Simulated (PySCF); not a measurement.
# C5H12S (3-methyl-2-butanethiol): levels of theory compared

Aim: a comparison of 5 runs (BLYP/6-31G*, PBE/6-31G*, SVWN5/6-31G*, revPBE/6-31G*, CCSD(T)/6-31G*) of C5H12S (3-methyl-2-butanethiol). 

The calculation is run with PySCF 2.14.0.

## (1) The molecule

C5H12S: 18 atoms, total charge 0, spin state singlet. As SMILES, `CC(C)C(C)S`. One bond was lengthened or shortened from a relaxed shape.

Some bond lengths: C1–C2 1.529 Å, C2–C3 1.528 Å, C2–C4 1.532 Å, C4–C5 1.521 Å, C4–S6 1.850 Å, C1–H7 1.086 Å, C1–H8 1.088 Å, C1–H9 1.087 Å, C2–H10 1.260 Å, C3–H11 1.088 Å, C3–H12 1.087 Å, C3–H13 1.087 Å, C4–H14 1.094 Å, C5–H15 1.087 Å, C5–H16 1.089 Å, C5–H17 1.088 Å. Some angles: C1–C2–C3 109.4°, C1–C2–C4 111.3°, C3–C2–C4 110.7°, C2–C4–C5 113.8°, C2–C4–S6 107.9°, C5–C4–S6 108.7°, C1–C2–H10 108.8°, C3–C2–H10 108.7°, C4–C2–H10 107.9°, C2–C1–H7 111.7°.

## (2) A single-point energy at BLYP/6-31G(d) (spherical functions) (run 1)

calc.py

```python
from pyscf import gto, dft

system = gto.M(
    atom='''
C      0.134506    -1.063574     1.410141
C      0.587446    -0.196244     0.235481
C      1.654786    -0.941684    -0.564669
C     -0.593794     0.185066    -0.663199
C     -1.734414     0.865246     0.077401
S      0.032316     1.334656    -1.970629
H     -0.498764    -0.509494     2.097151
H     -0.412654    -1.933304     1.051281
H      1.004086    -1.411784     1.962301
H      1.090860     0.867820     0.686260
H      1.253856    -1.878254    -0.947659
H      2.510756    -1.165814     0.067061
H      1.998196    -0.343614    -1.404699
H     -0.957254    -0.703314    -1.188359
H     -2.202944     0.175766     0.775141
H     -2.496224     1.203966    -0.622759
H     -1.364384     1.728766     0.625951
H     -1.122684     1.426296    -2.625769
''',
    max_memory=1860,
    basis='6-31g*',
    charge=0,
    verbose=3,
)

mf = dft.RKS(system)
mf.xc = 'blyp'
mf.grids.level = 5
mf.conv_tol = 1e-10
mf.kernel()
if not mf.converged:
    mf = mf.newton().run(mf.mo_coeff, mf.mo_occ)

energy = mf.e_tot
print('E = %.10f Eh' % energy)
```

Launch:

```bash
$ OMP_NUM_THREADS=1 python calc.py
```

The program printed:

```text
converged SCF energy = -595.762588102621
E = -595.7625881026 Eh
```

Run time: 54 s. Hardware: 1 thread of Intel Xeon at 2.70GHz, shared host; peak memory 0.63 GiB.

## (3) The energy at PBE/6-31G(d) (spherical functions) (run 2)

job.py

```python
from pyscf import gto, dft

mol = gto.M(
    atom=[
    ('C', (0.134506, -1.063574, 1.410141)),
    ('C', (0.587446, -0.196244, 0.235481)),
    ('C', (1.654786, -0.941684, -0.564669)),
    ('C', (-0.593794, 0.185066, -0.663199)),
    ('C', (-1.734414, 0.865246, 0.077401)),
    ('S', (0.032316, 1.334656, -1.970629)),
    ('H', (-0.498764, -0.509494, 2.097151)),
    ('H', (-0.412654, -1.933304, 1.051281)),
    ('H', (1.004086, -1.411784, 1.962301)),
    ('H', (1.090860, 0.867820, 0.686260)),
    ('H', (1.253856, -1.878254, -0.947659)),
    ('H', (2.510756, -1.165814, 0.067061)),
    ('H', (1.998196, -0.343614, -1.404699)),
    ('H', (-0.957254, -0.703314, -1.188359)),
    ('H', (-2.202944, 0.175766, 0.775141)),
    ('H', (-2.496224, 1.203966, -0.622759)),
    ('H', (-1.364384, 1.728766, 0.625951)),
    ('H', (-1.122684, 1.426296, -2.625769)),
],
    verbose=3,
    basis='6-31g*',
    max_memory=1860,
)

mf = dft.RKS(mol)
mf.xc = 'pbe'
mf.grids.level = 5
mf.conv_tol = 1e-10
mf.kernel()
if not mf.converged:
    mf = mf.newton().run(mf.mo_coeff, mf.mo_occ)

etot = mf.e_tot
print('E = %.10f Eh' % etot)
```

Launch:

```bash
$ OMP_NUM_THREADS=1 python job.py
```

The program printed:

```text
converged SCF energy = -595.448236159617
E = -595.4482361596 Eh
```

It took 62 s on 1 thread of Intel Xeon at 2.70GHz, shared host; peak memory 0.63 GiB.

Runs 3 to 4 aren't shown in full; the table further down has their settings and results.

## (4) The energy at CCSD(T)/6-31G(d) (spherical functions) (run 5)

input.py

```python
from pyscf import gto, scf, cc

mol = gto.M(
    atom='''
C        0.134506      -1.063574       1.410141
C        0.587446      -0.196244       0.235481
C        1.654786      -0.941684      -0.564669
C       -0.593794       0.185066      -0.663199
C       -1.734414       0.865246       0.077401
S        0.032316       1.334656      -1.970629
H       -0.498764      -0.509494       2.097151
H       -0.412654      -1.933304       1.051281
H        1.004086      -1.411784       1.962301
H        1.090860       0.867820       0.686260
H        1.253856      -1.878254      -0.947659
H        2.510756      -1.165814       0.067061
H        1.998196      -0.343614      -1.404699
H       -0.957254      -0.703314      -1.188359
H       -2.202944       0.175766       0.775141
H       -2.496224       1.203966      -0.622759
H       -1.364384       1.728766       0.625951
H       -1.122684       1.426296      -2.625769
''',
    max_memory=1860,
    verbose=3,
    charge=0,
    basis='6-31g*',
)

hf = scf.RHF(mol)
hf.conv_tol = 1e-10
hf.kernel()
if not hf.converged:
    hf = hf.newton().run(hf.mo_coeff, hf.mo_occ)

mycc = cc.CCSD(hf, frozen=10)
mycc.kernel()
e_t = mycc.ccsd_t()
etot = mycc.e_tot + e_t
print('Final energy', etot)
```

Launch:

```bash
$ OMP_NUM_THREADS=1 python input.py
```

The program printed:

```text
converged SCF energy = -593.818128987057
E(CCSD) = -594.6775659123055  E_corr = -0.8594369252482138
CCSD(T) correction = -0.0258671934277727
Final energy -594.7034331057332
```

It took 2.3 min on 1 thread of Intel Xeon at 2.70GHz, shared host; peak memory 1 GiB.

## (5) Overview of the runs

```
run                                 level  integration grid  frozen core orbitals  energy (Eh)  dipole moment (D) of the reference  HOMO energy (eV)  LUMO energy (eV)  wall time
  1     BLYP/6-31G* (spherical functions)                 5                     –  -595.762588                                1.82             -5.04              0.15       54 s
  2      PBE/6-31G* (spherical functions)                 5                     –  -595.448236                                1.88             -5.22             -0.01       62 s
  3    SVWN5/6-31G* (spherical functions)                 5                     –  -592.647426                                1.89             -5.31             -0.20       31 s
  4   revPBE/6-31G* (spherical functions)                 5                     –  -595.769888                                1.88             -5.19              0.08       54 s
  5  CCSD(T)/6-31G* (spherical functions)                 –                    10  -594.703433                                1.95             -9.48              4.77    2.3 min
```

## (6) Summary of results

| quantity | value |
| --- | --- |
| run 5: total energy | -594.70343 Eh |
| run 5: dipole moment (Hartree–Fock density) | 1.95 D |
| run 5: HOMO energy (Hartree–Fock orbitals) | -9.48 eV |
| run 5: LUMO energy (Hartree–Fock orbitals) | 4.77 eV |
| run 5: HOMO–LUMO gap (Hartree–Fock orbitals) | 14.25 eV |
| run 5: correlation energy (10 core orbitals frozen) | -885.3 mEh |
| run 5: (T) correction | -25.87 mEh |
| run 5: T1 diagnostic | 0.008 |

**Reading.** Over runs 1, 2, 3, 4 the dipole moment (its size) runs from 1.82 D (BLYP/6-31G*) to 1.89 D (SVWN5/6-31G*). Over runs 1, 2, 3, 4 the HOMO–LUMO gap runs from 5.11 eV (SVWN5/6-31G*) to 5.26 eV (revPBE/6-31G*). Totals of different functionals can't be ranked against each other. All runs together took 5.6 min, the longest 2.3 min.
